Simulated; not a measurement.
Consider the substitution at a C–N bond: `C=NC` + `COCCO` → `COCCOC` + `C=N`.

Calculated with an electronic-structure code (gas phase, PBE0-D4/def2-TZVP geometries, no zero-point term in ΔE). CCSD(T)/CBS adds triple-zeta CCSD(T) − MP2 to the extrapolated MP2 energy (def2 sets, frozen cores). This one scheme is used for every species. DFT in def2-TZVPP. B3LYP here is the variant with VWN-RPA as its local correlation; programs differ in this. One conformer a species, not always the lowest.

| level | ΔE (kJ/mol) | difference from CCSD(T)/CBS |
| --- | --- | --- |
| PBE-D4 | 39.1 | 1.3 |
| PBE0-D4 | 39.3 | 1.5 |
| B3LYP-D4 | 34.7 | -3.1 |
| ωB97X-V | 34.3 | -3.5 |
| ωB97M-V | 35.5 | -2.3 |
| PBE | 41.1 | 3.3 |
| r2SCAN | 39.9 | 2.1 |
| B3LYP | 37.5 | -0.3 |
| HF/def2-TZVPP | 32.8 | -5.0 |
| SCS-MP2/def2-TZVPP | 36.6 | -1.2 |
| CCSD(T)/def2-TZVPP | 35.4 | -2.4 |
| MP2/def2-QZVPP | 41.3 | 3.5 |
| SCS-MP2/def2-QZVPP | 38.2 | 0.4 |
| HF/CBS(def2) | 33.1 | -4.7 |
| MP2/CBS(def2) | 42.2 | 4.4 |
| CCSD/CBS(def2) | 37.6 | -0.2 |
| CCSD(T)/CBS | 37.8 | 0 |

Largest T1 diagnostic among the species: 0.012.

CCSD(T)/CBS has its own doubt, a few kJ/mol and more with outer-core shells, so smaller differences from it don't rank the levels.

Wall-clock times of runs on species here: PBE0-D4/def2-TZVP vibrational analysis (3 runs), 11 s to 2.2 min each. They ran on 2 threads of AMD EPYC 7R13 (where recorded), plus one NVIDIA H100 GPU for one of the runs. Some shared hosts and GPUs; development build.
